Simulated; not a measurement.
Born–Oppenheimer molecular dynamics of C4H6 + H4N (15 atoms, charge 1, multiplicity 1). It starts from a relaxed structure.

Theory: RKS CAM-B3LYP/STO-3G.

| Quantity | Value |
| --- | --- |
| ensemble | NVE (velocity Verlet) |
| time step | 0.5 fs |
| steps asked | 277 |
| starting velocities drawn for | 500 K |
| seed | 381697 |

Frames 5 fs apart, positions in Å.

Velocities at 5.0 fs (Å/ps):

```
N 0.62 -0.11 2.96
H 11.90 1.81 12.65
H -5.76 -1.09 1.60
H -2.72 -8.03 -0.34
H 10.02 6.91 -4.26
C -0.33 -7.25 -2.25
C -1.95 5.22 2.42
C 1.89 6.89 0.31
C -1.09 -2.92 -5.50
H 21.83 20.88 9.27
H -20.34 7.05 -3.40
H -26.35 -49.38 18.63
H 2.27 -10.40 -5.31
H 12.45 19.00 -25.22
H 5.80 -8.30 14.97
```

```xyz
15
Properties=species:S:1:pos:R:3 time_fs=5.0 energy_less_start_eV=0.348 T=295
N 0.386 0.184 -2.316
H 1.293 0.731 -2.220
H -0.257 0.283 -1.351
H 0.761 -0.799 -2.425
H -0.116 0.501 -3.188
C -1.267 0.590 -0.242
C -0.704 -0.242 0.683
C 0.401 0.122 1.624
C 0.906 -0.823 2.437
H -0.904 1.628 -0.021
H -2.221 0.361 -0.733
H -1.092 -1.323 0.748
H 0.789 1.146 1.571
H 0.616 -1.873 2.296
H 1.655 -0.615 3.228
15
Properties=species:S:1:pos:R:3 time_fs=10.0 energy_less_start_eV=0.241 T=357
N 0.402 0.182 -2.301
H 1.261 0.753 -2.164
H -0.312 0.283 -1.361
H 0.672 -0.821 -2.446
H -0.060 0.515 -3.184
C -1.261 0.578 -0.246
C -0.720 -0.252 0.702
C 0.405 0.143 1.619
C 0.909 -0.826 2.414
H -0.945 1.599 -0.111
H -2.237 0.421 -0.715
H -1.091 -1.262 0.829
H 0.792 1.177 1.589
H 0.617 -1.876 2.209
H 1.631 -0.666 3.205
15
Properties=species:S:1:pos:R:3 time_fs=15.0 energy_less_start_eV=0.391 T=271
N 0.416 0.178 -2.288
H 1.275 0.785 -2.094
H -0.350 0.276 -1.409
H 0.604 -0.849 -2.464
H -0.034 0.540 -3.172
C -1.250 0.575 -0.239
C -0.722 -0.251 0.725
C 0.401 0.147 1.605
C 0.910 -0.829 2.380
H -1.036 1.691 -0.289
H -2.236 0.407 -0.695
H -1.122 -1.332 0.922
H 0.713 1.190 1.667
H 0.571 -1.851 2.240
H 1.683 -0.682 3.179
15
Properties=species:S:1:pos:R:3 time_fs=20.0 energy_less_start_eV=0.306 T=319
N 0.418 0.176 -2.282
H 1.292 0.678 -2.040
H -0.325 0.256 -1.401
H 0.665 -0.826 -2.442
H -0.006 0.587 -3.147
C -1.254 0.589 -0.238
C -0.726 -0.240 0.746
C 0.392 0.136 1.594
C 0.921 -0.829 2.353
H -1.046 1.627 -0.337
H -2.206 0.258 -0.666
H -1.106 -1.223 0.901
H 0.626 1.211 1.731
H 0.497 -1.865 2.319
H 1.705 -0.667 3.064
15
Properties=species:S:1:pos:R:3 time_fs=25.0 energy_less_start_eV=0.489 T=213
N 0.419 0.171 -2.275
H 1.348 0.625 -2.001
H -0.285 0.229 -1.331
H 0.718 -0.831 -2.467
H 0.039 0.635 -3.150
C -1.270 0.575 -0.231
C -0.734 -0.191 0.742
C 0.380 0.130 1.599
C 0.930 -0.841 2.336
H -1.001 1.683 -0.282
H -2.171 0.132 -0.677
H -1.171 -1.284 0.831
H 0.625 1.175 1.706
H 0.505 -1.825 2.367
H 1.808 -0.618 3.010
15
Properties=species:S:1:pos:R:3 time_fs=30.0 energy_less_start_eV=0.342 T=299
N 0.438 0.159 -2.259
H 1.324 0.647 -2.009
H -0.263 0.212 -1.345
H 0.647 -0.824 -2.549
H 0.078 0.646 -3.109
C -1.291 0.573 -0.236
C -0.757 -0.177 0.735
C 0.367 0.127 1.617
C 0.956 -0.843 2.336
H -1.092 1.605 -0.235
H -2.167 0.187 -0.753
H -1.117 -1.152 0.777
H 0.756 1.178 1.625
H 0.547 -1.892 2.373
H 1.821 -0.623 2.919
15
Properties=species:S:1:pos:R:3 time_fs=35.0 energy_less_start_eV=0.490 T=213
N 0.461 0.148 -2.246
H 1.366 0.647 -2.004
H -0.286 0.216 -1.377
H 0.593 -0.846 -2.594
H 0.025 0.686 -3.057
C -1.321 0.584 -0.256
C -0.771 -0.177 0.737
C 0.363 0.135 1.638
C 0.971 -0.848 2.336
H -1.196 1.724 -0.242
H -2.212 0.302 -0.851
H -1.118 -1.323 0.798
H 0.859 1.085 1.548
H 0.645 -1.868 2.354
H 1.917 -0.638 2.919
15
Properties=species:S:1:pos:R:3 time_fs=40.0 energy_less_start_eV=0.558 T=172
N 0.475 0.144 -2.245
H 1.417 0.542 -2.004
H -0.277 0.227 -1.310
H 0.616 -0.839 -2.568
H 0.003 0.710 -2.978
C -1.354 0.623 -0.278
C -0.793 -0.211 0.736
C 0.366 0.130 1.647
C 0.998 -0.840 2.340
H -1.230 1.665 -0.246
H -2.230 0.317 -0.843
H -1.057 -1.208 0.816
H 0.896 1.111 1.522
H 0.657 -1.913 2.343
H 1.907 -0.662 2.873
15
Properties=species:S:1:pos:R:3 time_fs=45.0 energy_less_start_eV=0.517 T=197
N 0.479 0.142 -2.230
H 1.455 0.478 -2.029
H -0.186 0.224 -1.258
H 0.605 -0.855 -2.567
H 0.052 0.742 -3.002
C -1.366 0.626 -0.270
C -0.808 -0.196 0.717
C 0.373 0.121 1.631
C 1.013 -0.842 2.335
H -1.167 1.758 -0.218
H -2.277 0.242 -0.790
H -1.142 -1.355 0.808
H 0.767 1.122 1.573
H 0.637 -1.848 2.358
H 1.968 -0.633 2.893
15
Properties=species:S:1:pos:R:3 time_fs=50.0 energy_less_start_eV=0.456 T=233
N 0.486 0.139 -2.209
H 1.478 0.478 -2.054
H -0.155 0.227 -1.290
H 0.503 -0.849 -2.571
H 0.138 0.723 -3.004
C -1.361 0.618 -0.233
C -0.815 -0.194 0.701
C 0.370 0.102 1.595
C 1.025 -0.828 2.324
H -1.155 1.645 -0.233
H -2.245 0.258 -0.723
H -1.177 -1.148 0.732
H 0.633 1.195 1.653
H 0.609 -1.865 2.385
H 1.913 -0.605 2.894
15
Properties=species:S:1:pos:R:3 time_fs=55.0 energy_less_start_eV=0.545 T=181
N 0.501 0.136 -2.199
H 1.491 0.419 -2.010
H -0.221 0.262 -1.302
H 0.431 -0.864 -2.531
H 0.132 0.740 -2.989
C -1.355 0.608 -0.192
C -0.791 -0.186 0.702
C 0.358 0.094 1.558
C 1.013 -0.814 2.301
H -1.119 1.722 -0.280
H -2.283 0.303 -0.745
H -1.305 -1.279 0.704
H 0.562 1.137 1.686
H 0.686 -1.846 2.372
H 1.877 -0.546 2.953
15
Properties=species:S:1:pos:R:3 time_fs=60.0 energy_less_start_eV=0.465 T=229
N 0.500 0.135 -2.192
H 1.511 0.322 -1.924
H -0.211 0.289 -1.306
H 0.438 -0.879 -2.477
H 0.150 0.761 -2.962
C -1.364 0.644 -0.190
C -0.782 -0.240 0.713
C 0.348 0.090 1.538
C 1.000 -0.799 2.283
H -1.099 1.662 -0.261
H -2.248 0.356 -0.705
H -1.177 -1.169 0.773
H 0.614 1.173 1.648
H 0.784 -1.887 2.291
H 1.772 -0.465 2.978
```

Of the whole run (138 fs, mean temperature of the second half 245 K): The conserved energy stayed within 0.76 meV per atom of its start (net change 0.45 meV per atom), so the integration is sound. The temperature averaged 0.49 of the 500 K drawn at the start: a run that starts near a minimum puts about half its kinetic energy into the potential. A run of 0.14 ps of so small a system gives no equilibrium averages. Limits of this set-up: minimal basis, the dipole of an ion depends on the origin.

Time of the run: 14 min on 1 CPU thread of a shared host.
